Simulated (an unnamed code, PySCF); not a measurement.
Species: difluoroborane, sum formula BHF$_{2}$, net charge 0, singlet state. SMILES: B(F)F
Structure (B3LYP-D3(BJ)/def2-TZVP (unnamed code) minimum search):
```xyz
4

B     -0.0358     0.4575    -0.0086
F      1.1436    -0.1299     0.0131
F     -1.1094    -0.3065    -0.0048
H     -0.1284     1.6405    -0.0310
```

Property: vertical triplet-singlet gap (E(triplet) - E(singlet); each state is the SCF solution reached for its spin), in kcal/mol. Cores are frozen in the correlated levels unless marked. UHF or UKS for open shells. Spin-orbit coupling is left out. No relativistic terms. CBS marks a two-point X^-3 extrapolation of the correlation energy; Hartree-Fock from the larger set. [CCSD(T)-MP2]/basis is that difference in the basis named.

Level to compare with: RI-MP2/CBS(aug-cc-pVTZ,aug-cc-pVQZ)+[CCSD(T)-MP2]/aug-cc-pVTZ (unnamed code), 190.4 kcal/mol. It is a level with limits of its own, and the differences hold the functionals' basis error too.

Problem. Rank these functionals by how close they come to RI-MP2/CBS(aug-cc-pVTZ,aug-cc-pVQZ)+[CCSD(T)-MP2]/aug-cc-pVTZ, closest first: r2SCAN/def2-TZVPD (unnamed code); M06-2X/def2-TZVPD (PySCF); PBE/def2-TZVPD (unnamed code).

Solution. M06-2X/def2-TZVPD (hybrid meta-GGA, 185.6 kcal/mol, difference -4.8), r2SCAN/def2-TZVPD (meta-GGA, 170.3 kcal/mol, difference -20.1), PBE/def2-TZVPD (GGA, 166.8 kcal/mol, difference -23.6)
